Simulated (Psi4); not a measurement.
**B3LYP/6-31G(d) (spherical functions) run of BH2F (SMILES BF)**

What is the vertical ionisation energy of BH2F at B3LYP/6-31G* (spherical functions)? 

Program for the calculation: Psi4 1.11.

2 further runs of the same task are left out: 2 set aside as unsound or not needed.

## 1. The molecule

The species is BH2F (4 atoms), meant as a singlet with charge 0. SMILES: `BF`. The coordinates come from a PBE0-D4/def2-TZVP relaxation.

Bond lengths: B1–F2 1.317 Å, B1–H3 1.197 Å, B1–H4 1.198 Å. Angles: F2–B1–H3 117.8°, F2–B1–H4 117.8°, H3–B1–H4 124.4°.

## 2. The energy at B3LYP/6-31G(d) (spherical functions)

Contents of input.json:

```json
{
  "schema_name": "qcschema_input",
  "schema_version": 1,
  "molecule": {
    "schema_name": "qcschema_molecule",
    "schema_version": 2,
    "symbols": ["B", "F", "H", "H"],
    "geometry": [-0.05158952, -0.0075589, -0.05820356, 2.00537736, -0.56068174, 1.22813301, -1.9133477, -1.22662123, 0.351867, 0.06462863, 1.68110036, -1.56015789],
    "molecular_charge": 0,
    "molecular_multiplicity": 1,
    "fix_symmetry": "c1",
    "fix_com": true,
    "fix_orientation": true
  },
  "driver": "energy",
  "model": {
    "method": "b3lyp",
    "basis": "6-31G*"
  },
  "keywords": {
    "puream": true,
    "e_convergence": 1e-09,
    "d_convergence": 1e-08,
    "scf_type": "pk",
    "dft_radial_points": 99,
    "dft_spherical_points": 590,
    "scf_properties": ["MULLIKEN_CHARGES", "DIPOLE", "MAYER_INDICES"]
  }
}
```

The run is started by

```
$ psi4 --qcschema input.json -n 1 --memory 1600MB
```

stdout, cut to the lines that bear on the results:

```text
[...]
  Running in c1 symmetry.
[...]
  Nuclear repulsion =   27.175758523276198
[...]
  Multiplicity = 1
[...]
  Nalpha       = 8
  Nbeta        = 8
[...]
    Number of basis functions: 32
[...]
   @RKS iter   1:  -125.89273599400265   -4.53977e-01   8.95145e-03 DIIS/ADIIS
[...]
   @RKS iter   8:  -125.92512488953754   -9.86233e-12   8.56517e-09 DIIS
[...]
    Orbital Energies [Eh]
    ---------------------
    Doubly Occupied:
       1A    -24.709424     2A     -6.806724     3A     -1.217505
       4A     -0.560661     5A     -0.475149     6A     -0.457816
       7A     -0.446968     8A     -0.325307
[...]
  @RKS Final Energy:  -125.92512488953754
   => Energetics <=
    Nuclear Repulsion Energy =             27.1757585232761976
    One-Electron Energy =                -227.3206476473069415
    Two-Electron Energy =                  86.5843669658338513
    DFT Exchange-Correlation Energy =     -12.3646027313406375
    Empirical Dispersion Energy =           0.0000000000000000
    VV10 Nonlocal Energy =                  0.0000000000000000
    Total Energy =                       -125.9251248895375426
[...]
 Multipole Moments:
 ------------------------------------------------------------------------------------
     Multipole            Electronic (a.u.)      Nuclear  (a.u.)        Total (a.u.)
 ------------------------------------------------------------------------------------
 L = 1.  Multiply by 2.5417464519 to convert [e a0] to [Debye]
 Dipole X            :        -16.0955683           15.9417296           -0.1538387
 Dipole Y            :          4.6707497           -4.6294510            0.0412987
 Dipole Z            :         -9.6500112            9.5538884           -0.0961228
 Magnitude           :                                                    0.1860417
[...]
  Mulliken Charges: (a.u.)
   Center  Symbol    Alpha    Beta     Spin     Total
       1     B     2.33968  2.33968  0.00000  0.32063
       2     F     4.60749  4.60749  0.00000 -0.21498
       3     H     0.52641  0.52641  0.00000 -0.05281
       4     H     0.52642  0.52642  0.00000 -0.05284
   Total alpha =  8.00000, Total beta =  8.00000, Total charge = -0.00000
  Mayer Bond Indices:
[...]
```

The result, in JSON:

```text
{
 "driver": "energy",
 "model": {
  "method": "b3lyp",
  "basis": "6-31G*"
 },
 "success": true,
 "return_result": -125.92512488953754,
 "properties": {
  "calcinfo_nbasis": 32,
  "calcinfo_nmo": 32,
  "calcinfo_nalpha": 8,
  "calcinfo_nbeta": 8,
  "calcinfo_natom": 4,
  "nuclear_repulsion_energy": 27.175758523276198,
  "return_energy": -125.92512488953754,
  "scf_one_electron_energy": -227.32064764730694,
  "scf_two_electron_energy": 86.58436696583385,
  "scf_xc_energy": -12.364602731340637,
  "scf_dipole_moment": [-0.15383870787137077, 0.04129866907761759, -0.09612280816074659],
  "scf_total_energy": -125.92512488953754,
  "scf_iterations": 8
 }
}
```

It took 5.7 s on 1 thread of Intel Xeon Platinum 8259CL at 2.50GHz (Skylake/Cascade Lake), shared host; peak memory 0.42 GiB.

## 3. The doublet cation: energy and gradient at UB3LYP/6-31G(d) (spherical functions)

Contents of bfh2.inp:

```
memory 1.6 GB

molecule m {
  1 2
  B
  F 1 R2
  H 1 R3 2 A3
  H 1 R4 3 A4 2 D4

  R2 = 1.31676
  R3 = 1.19744
  A3 = 117.81998
  R4 = 1.197502
  A4 = 124.37076
  D4 = 179.9978
  symmetry c1
  no_reorient
  no_com
}

set reference uks
set puream true
set e_convergence 1e-09
set d_convergence 1e-08
set scf_type pk
set dft_radial_points 99
set dft_spherical_points 590
set maxiter 200

gradient("b3lyp/6-31G*")
```

The run is started by

```
$ psi4 bfh2.inp bfh2.out -n 1
```

bfh2.out, cut to the lines that bear on the results:

```text
[...]
  Running in c1 symmetry.
[...]
  Nuclear repulsion =   27.175763590722536
[...]
  Multiplicity = 2
[...]
  Nalpha       = 8
  Nbeta        = 7
[...]
    Number of basis functions: 32
[...]
   @UKS iter   1:  -125.46602625136195   -2.72671e-02   3.71846e-03 DIIS/ADIIS
[...]
   @UKS iter  11:  -125.47234045528623   -7.95808e-13   9.21405e-09 DIIS
[...]
   @S^2 Observed:                7.560862506E-01
[...]
  @UKS Final Energy:  -125.47234045528623
   => Energetics <=
    Nuclear Repulsion Energy =             27.1757635907225357
    One-Electron Energy =                -221.5616160342751186
    Two-Electron Energy =                  80.9475250588672424
    DFT Exchange-Correlation Energy =     -12.0340130706008956
    Empirical Dispersion Energy =           0.0000000000000000
    VV10 Nonlocal Energy =                  0.0000000000000000
    Total Energy =                       -125.4723404552862291
[...]
 Multipole Moments:
 ------------------------------------------------------------------------------------
     Multipole            Electronic (a.u.)      Nuclear  (a.u.)        Total (a.u.)
 ------------------------------------------------------------------------------------
 L = 1.  Multiply by 2.5417464519 to convert [e a0] to [Debye]
 Dipole X            :          0.0000335           -0.0000356           -0.0000021
 Dipole Y            :          0.0000188           -0.0001495           -0.0001307
 Dipole Z            :          0.6719037           -2.2733370           -1.6014334
 Magnitude           :                                                    1.6014334
[...]
  -Total Gradient:
     Atom            X                  Y                   Z
    ------   -----------------  -----------------  -----------------
       1        0.000000624566     0.000007008133    -0.096674254074
       2       -0.000000659400     0.000000465129     0.049870625942
       3       -0.000000335888    -0.019729839621     0.023407206260
       4        0.000000370844     0.019722366549     0.023396012735
[...]
```

Wall time 13 s (1 thread of Intel Xeon Platinum 8259CL at 2.50GHz (Skylake/Cascade Lake), shared host); peak memory 0.42 GiB.

## 4. What came out

Level: B3LYP/6-31G* (spherical functions).

| quantity | value |
| --- | --- |
| singlet BH2F: total energy | -125.92512 Eh |
| singlet BH2F: dipole moment | 0.47 D |
| singlet BH2F: HOMO energy | -8.85 eV |
| singlet BH2F: LUMO energy | -0.87 eV |
| singlet BH2F: HOMO–LUMO gap | 7.99 eV |
| doublet cation: total energy | -125.47234 Eh |
| doublet cation: HOMO energy (highest over α and β) | -19.52 eV |
| doublet cation: LUMO energy (lowest over α and β) | -15.78 eV |
| doublet cation: ⟨S²⟩ | 0.756 |
| doublet cation: largest force on an atom | 4.971 eV/Å |
| vertical ionisation energy (to the doublet cation) | 12.321 eV |

What this shows: Removing an electron at fixed nuclei costs 12.32 eV (284 kcal/mol). The negative HOMO energy of the first species, 8.85 eV, lies 3.47 eV below that difference.
